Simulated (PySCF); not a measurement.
# Curvature of the energy in the electron number along the halogens

Calculated with PySCF 2.14, in def2-TZVP, non-relativistic, def2-TZVP with the def2 core potential (28 electrons), ECP, def2-TZVP with the def2 core potential (60 electrons), ECP: one orbital is emptied in steps, and each cell gives the departure of E from the straight line at half an electron, in eV (from a cubic fit). The exact functional gives zero.

```json
{"species": "F", "orbital": "2p beta", "LDA": "-1.96", "PBE": "-1.88", "r2SCAN": "-1.68", "PBE0": "-1.25", "BHandHLYP": "-0.65", "LC-wPBE": "-0.57", "UHF": "0.62"}
{"species": "Cl", "orbital": "3p beta", "LDA": "-1.28", "PBE": "-1.23", "r2SCAN": "-1.12", "PBE0": "-0.85", "BHandHLYP": "-0.50", "LC-wPBE": "-0.13", "UHF": "0.30"}
{"species": "Br", "orbital": "4p beta", "LDA": "-1.15", "PBE": "-1.10", "r2SCAN": "-1.01", "PBE0": "-0.77", "BHandHLYP": "-0.47", "LC-wPBE": "-0.07", "UHF": "0.24"}
{"species": "I", "orbital": "5p beta", "LDA": "-1.00", "PBE": "-0.96", "r2SCAN": "-0.87", "PBE0": "-0.67", "BHandHLYP": "-0.42", "LC-wPBE": "-0.01", "UHF": "0.20"}
{"species": "At", "orbital": "6p beta", "LDA": "-0.95", "PBE": "-0.91", "r2SCAN": "-0.82", "PBE0": "-0.64", "BHandHLYP": "-0.41", "LC-wPBE": "0.01", "UHF": "0.18"}
```

Question: How does the mean departure depend on the functional?

Answer: LDA -1.26 eV; PBE -1.22 eV; r2SCAN -1.10 eV; PBE0 -0.83 eV; BHandHLYP -0.49 eV; LC-wPBE -0.15 eV; UHF 0.31 eV. Semilocal functionals are convex (delocalisation error), Hartree-Fock is concave or straight, and exact exchange removes curvature roughly in proportion to its share, so among the functionals the range-separated hybrids usually come closest to zero.

No spin-orbit coupling is included.

Cost: 35 timed runs behind this needed 0.1 to 17 s of wall time each (median 1.9 s), on one thread of various Arm Neoverse and Intel Xeon processors. The hosts were shared with other jobs, which can slow a run.
